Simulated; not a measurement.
# Nudged elastic band run: BH7NP

The input (input.yaml):

```yaml
crystal:
  periodic: [false, false, false]
  atoms:
    - { symbol: B, position_ang: [0.284255, -1.233021, 0.153187] }
    - { symbol: "N", position_ang: [0.133371, -0.554859, 1.359391] }
    - { symbol: H, position_ang: [-0.768535, -0.330421, 1.765228] }
    - { symbol: H, position_ang: [0.914263, -0.251002, 1.930546] }
    - { symbol: H, position_ang: [1.396686, -1.468358, -0.25425] }
    - { symbol: H, position_ang: [-0.70094, -1.568019, -0.459806] }
    - { symbol: P, position_ang: [-0.557803, 3.730858, 1.204661] }
    - { symbol: H, position_ang: [-1.962469, 3.489399, 1.085647] }
    - { symbol: H, position_ang: [-0.597867, 3.702163, 2.635189] }
    - { symbol: H, position_ang: [-0.23166, 2.341561, 1.106808] }
basis:
  gaussian: { orbitals: def2-SVP }
hamiltonian:
  xc: b3lyp
neb:
  order_check: false
  images: 5
  f_tol: 0.05
  max_iterations: 60
  final_atoms:
    - { symbol: B, position_ang: [0.01023976, 0.50141721, 0.27729873] }
    - { symbol: "N", position_ang: [-0.30459492, -0.07141967, 1.78586781] }
    - { symbol: H, position_ang: [-0.21410329, -1.091608, 1.83009112] }
    - { symbol: H, position_ang: [0.33855395, 0.33230595, 2.47277549] }
    - { symbol: H, position_ang: [1.15674884, 0.16542576, 0.03150787] }
    - { symbol: H, position_ang: [-0.80921982, -0.03045818, -0.45301553] }
    - { symbol: P, position_ang: [-0.17064603, 2.46632733, 0.21632238] }
    - { symbol: H, position_ang: [-1.43095182, 2.6055408, 0.8953767] }
    - { symbol: H, position_ang: [0.58742908, 2.8067577, 1.3902756] }
    - { symbol: H, position_ang: [-1.25415475, 0.17401211, 2.08010083] }
  initial_path:
    images:
      - { positions_ang: [[0.284255, -1.233021, 0.153187], [0.133371, -0.554859, 1.359391], [-0.768535, -0.330421, 1.765228], [0.914263, -0.251002, 1.930546], [1.396686, -1.468358, -0.25425], [-0.70094, -1.568019, -0.459806], [-0.557803, 3.730858, 1.204661], [-1.962469, 3.489399, 1.085647], [-0.597867, 3.702163, 2.635189], [-0.23166, 2.341561, 1.106808]] }
      - { positions_ang: [[0.19117496, -0.85525978, 0.1299582], [0.09006641, -0.34011845, 1.56428277], [-0.8032001, -0.26445496, 2.01954634], [0.90236726, -0.02841933, 2.11192609], [1.27645331, -1.03005535, -0.33891555], [-0.80895419, -1.1001663, -0.47615178], [-0.46618348, 3.1661699, 0.99308695], [-1.84319538, 3.13521886, 0.79957563], [-0.42385179, 3.21426157, 2.41017287], [-0.20537601, 1.96112484, 1.31311947]] }
      - { positions_ang: [[0.09809493, -0.47749855, 0.10672939], [0.04676183, -0.12537791, 1.76917455], [-0.8378652, -0.19848891, 2.27386468], [0.89047152, 0.19416335, 2.29330619], [1.15622062, -0.5917527, -0.42358109], [-0.91696838, -0.63231361, -0.49249757], [-0.37456397, 2.60148179, 0.7815129], [-1.72392175, 2.78103872, 0.51350427], [-0.24983659, 2.72636013, 2.18515673], [-0.17909201, 1.58068868, 1.51943095]] }
      - { positions_ang: [[0.00501489, -0.09973733, 0.08350059], [0.00345724, 0.08936264, 1.97406632], [-0.87253031, -0.13252287, 2.52818303], [0.87857578, 0.41674602, 2.47468628], [1.03598793, -0.15345004, -0.50824664], [-1.02498257, -0.16446091, -0.50884335], [-0.28294445, 2.03679369, 0.56993885], [-1.60464813, 2.42685858, 0.2274329], [-0.07582138, 2.2384587, 1.9601406], [-0.15280802, 1.20025253, 1.72574242]] }
      - { positions_ang: [[0.00675652, 0.10064752, 0.14809997], [-0.09922681, 0.03576854, 1.91133348], [-0.65305463, -0.45221791, 2.29548572], [0.69856851, 0.38859933, 2.47404935], [1.07624157, -0.04715811, -0.32832847], [-0.95306165, -0.11979333, -0.49023408], [-0.24551165, 2.17997157, 0.4520667], [-1.54674936, 2.48641932, 0.45008083], [0.14526211, 2.4278917, 1.7701856], [-0.51992359, 0.85817239, 1.84386189]] }
      - { positions_ang: [[0.00849814, 0.30103236, 0.21269935], [-0.20191087, -0.01782557, 1.84860065], [-0.43357896, -0.77191296, 2.06278842], [0.51856123, 0.36045264, 2.47341242], [1.11649521, 0.05913382, -0.1484103], [-0.88114073, -0.07512576, -0.47162481], [-0.20807884, 2.32314945, 0.33419454], [-1.48885059, 2.54598006, 0.67272876], [0.36634559, 2.6173247, 1.5802306], [-0.88703917, 0.51609225, 1.96198136]] }
      - { positions_ang: [[0.01023976, 0.50141721, 0.27729873], [-0.30459492, -0.07141967, 1.78586781], [-0.21410329, -1.091608, 1.83009112], [0.33855395, 0.33230595, 2.47277549], [1.15674884, 0.16542576, 0.03150787], [-0.80921982, -0.03045818, -0.45301553], [-0.17064603, 2.46632733, 0.21632238], [-1.43095182, 2.6055408, 0.8953767], [0.58742908, 2.8067577, 1.3902756], [-1.25415475, 0.17401211, 2.08010083]] }
```

Command:

```bash
$ dft run input.yaml --threads 1 --pin off --max-ram 2048MiB --backend cpu --events-out ev --progress --plain --runs-dir out
```

Output, in part (warnings, iteration lines, the closing report on the highest movable image, with atoms numbered from 0):

```
NEB end point (image 0): max|allowed force component| = 1.564e-2 eV/Å (the criterion of neb.relax_end_points is 1.000e-2)
NEB end point (image 6): max|allowed force component| = 7.094e-4 eV/Å (the criterion of neb.relax_end_points is 1.000e-2)
NEB iter   1: max|band force component| = 1.571e1 eV/Å  barrier→ = 5.9407 eV  barrier← = 5.7354 eV  Δτ_max = 0.2000 Å  (169 SCF iters)
NEB iter   2: max|band force component| = 4.545e0 eV/Å  barrier→ = 3.7090 eV  barrier← = 3.5037 eV  Δτ_max = 0.2000 Å  (135 SCF iters)
NEB iter   3: max|band force component| = 7.484e0 eV/Å  barrier→ = 3.1260 eV  barrier← = 2.9207 eV  Δτ_max = 0.0999 Å  (138 SCF iters)
NEB iter   4: max|band force component| = 1.459e0 eV/Å  barrier→ = 2.8257 eV  barrier← = 2.6204 eV  Δτ_max = 0.2000 Å  (135 SCF iters)
NEB iter   5: max|band force component| = 3.141e0 eV/Å  barrier→ = 2.2747 eV  barrier← = 2.0694 eV  Δτ_max = 0.0962 Å  (133 SCF iters)
NEB iter   6: max|band force component| = 3.063e0 eV/Å  barrier→ = 1.8412 eV  barrier← = 1.6359 eV  Δτ_max = 0.0943 Å  (135 SCF iters)
NEB iter   7: max|band force component| = 2.320e0 eV/Å  barrier→ = 1.4714 eV  barrier← = 1.2661 eV  Δτ_max = 0.2000 Å  (130 SCF iters)
NEB iter   8: max|band force component| = 2.897e0 eV/Å  barrier→ = 1.1141 eV  barrier← = 0.9088 eV  Δτ_max = 0.0999 Å  (129 SCF iters)
NEB iter   9: max|band force component| = 7.230e-1 eV/Å  barrier→ = 0.9800 eV  barrier← = 0.7747 eV  Δτ_max = 0.1919 Å  (128 SCF iters)
NEB iter  10: max|band force component| = 7.220e-1 eV/Å  barrier→ = 0.9229 eV  barrier← = 0.7176 eV  Δτ_max = 0.1930 Å  (128 SCF iters)
NEB iter  11: max|band force component| = 8.849e-1 eV/Å  barrier→ = 0.8340 eV  barrier← = 0.6287 eV  Δτ_max = 0.0990 Å  (130 SCF iters)
NEB iter  12: max|band force component| = 5.645e-1 eV/Å  barrier→ = 0.7585 eV  barrier← = 0.5532 eV  Δτ_max = 0.1002 Å  (131 SCF iters)
NEB iter  13: max|band force component| = 8.546e-1 eV/Å  barrier→ = 0.7275 eV  barrier← = 0.5222 eV  CI = image 4  Δτ_max = 0.1977 Å  (129 SCF iters)
NEB iter  14: max|band force component| = 1.337e0 eV/Å  barrier→ = 1.0623 eV  barrier← = 0.8570 eV  CI = image 4  Δτ_max = 0.1987 Å  (131 SCF iters)
NEB iter  15: max|band force component| = 1.395e0 eV/Å  barrier→ = 1.2212 eV  barrier← = 1.0159 eV  CI = image 4  Δτ_max = 0.2000 Å  (134 SCF iters)
NEB iter  16: max|band force component| = 1.730e0 eV/Å  barrier→ = 1.7697 eV  barrier← = 1.5644 eV  CI = image 4  Δτ_max = 0.2000 Å  (134 SCF iters)
NEB iter  17: max|band force component| = 1.164e0 eV/Å  barrier→ = 2.0710 eV  barrier← = 1.8657 eV  CI = image 4  Δτ_max = 0.1977 Å  (131 SCF iters)
NEB iter  18: max|band force component| = 1.159e0 eV/Å  barrier→ = 2.0169 eV  barrier← = 1.8116 eV  CI = image 4  Δτ_max = 0.1996 Å  (132 SCF iters)
NEB iter  19: max|band force component| = 7.934e-1 eV/Å  barrier→ = 1.9502 eV  barrier← = 1.7449 eV  CI = image 4  Δτ_max = 0.2000 Å  (127 SCF iters)
NEB iter  20: max|band force component| = 4.097e-1 eV/Å  barrier→ = 1.8966 eV  barrier← = 1.6913 eV  CI = image 4  Δτ_max = 0.1793 Å  (130 SCF iters)
NEB iter  21: max|band force component| = 3.415e-1 eV/Å  barrier→ = 1.8990 eV  barrier← = 1.6937 eV  CI = image 4  Δτ_max = 0.1880 Å  (133 SCF iters)
NEB iter  22: max|band force component| = 2.172e-1 eV/Å  barrier→ = 1.8859 eV  barrier← = 1.6806 eV  CI = image 4  Δτ_max = 0.0650 Å  (134 SCF iters)
NEB iter  23: max|band force component| = 1.807e-1 eV/Å  barrier→ = 1.8805 eV  barrier← = 1.6752 eV  CI = image 4  Δτ_max = 0.0644 Å  (136 SCF iters)
NEB iter  24: max|band force component| = 1.659e-1 eV/Å  barrier→ = 1.8789 eV  barrier← = 1.6736 eV  CI = image 4  Δτ_max = 0.1179 Å  (117 SCF iters)
NEB iter  25: max|band force component| = 2.197e-1 eV/Å  barrier→ = 1.8785 eV  barrier← = 1.6732 eV  CI = image 4  Δτ_max = 0.0444 Å  (114 SCF iters)
NEB iter  26: max|band force component| = 3.973e-2 eV/Å  barrier→ = 1.8781 eV  barrier← = 1.6728 eV  CI = image 4  Δτ_max = 0.0000 Å  (241 SCF iters)
Total energy: -11564.01467546 eV, -424.9697009526 hartree
Atom 0 at     0.062471     0.171496     0.407238 Å, force    -0.001570    -0.010725     0.021645 eV/Å
Atom 1 at    -0.121967    -0.199886     1.898630 Å, force     0.014385     0.022119    -0.040589 eV/Å
Atom 2 at    -0.898191    -0.800681     2.158214 Å, force    -0.011521    -0.004818     0.014499 eV/Å
Atom 3 at     0.704934    -0.355501     2.466755 Å, force     0.008869    -0.019291     0.012758 eV/Å
Atom 4 at     1.207241     0.232352     0.025280 Å, force    -0.004675     0.000384     0.000678 eV/Å
Atom 5 at    -0.782576    -0.268006    -0.335589 Å, force     0.002893    -0.001515    -0.004575 eV/Å
Atom 6 at    -0.451916     2.332336     0.272958 Å, force     0.000880     0.007230    -0.001098 eV/Å
Atom 7 at    -1.723276     2.566549     0.883754 Å, force     0.002171    -0.001215     0.000075 eV/Å
Atom 8 at     0.300934     3.057475     1.248297 Å, force    -0.005296     0.001184     0.000840 eV/Å
Atom 9 at    -0.388353     1.122166     1.501064 Å, force    -0.006136     0.006647    -0.004233 eV/Å
Dipole moment:    -0.052909    -0.225624     0.598822 e Å
```

The forces met the threshold. Neighbouring images differ by up to 1.7 eV, so the band resolves the path poorly. A vibrational analysis at the climbing image gives one clearly imaginary mode, 1339i cm⁻¹: a first-order saddle point. The orbitals stay closed-shell, which can raise the energy where a bond breaks towards radicals; this wasn't checked here.

Final band (atoms are numbered from 1 in the order of the input):

| image | path coordinate (Å) | energy (eV) | P7–H10 (Å) | B1–P7 (Å) | N2–H10 (Å) |
| --- | --- | --- | --- | --- | --- |
| 0 | 0.00 | 0.00 | 1.43 | 5.14 | 2.93 |
| 1 | 1.32 | 0.01 | 1.43 | 4.63 | 3.04 |
| 2 | 2.63 | 0.03 | 1.43 | 4.11 | 2.96 |
| 3 | 3.95 | 0.21 | 1.42 | 3.18 | 2.39 |
| 4 | 5.27 | 1.88 | 1.73 | 2.23 | 1.41 |
| 5 | 6.42 | 0.29 | 2.80 | 1.98 | 1.02 |
| 6 | 7.58 | 0.21 | 3.15 | 1.97 | 1.02 |

The run took 6.3 min on 1 thread of Arm Neoverse V1, on a shared host, peak memory 0.15 GiB.
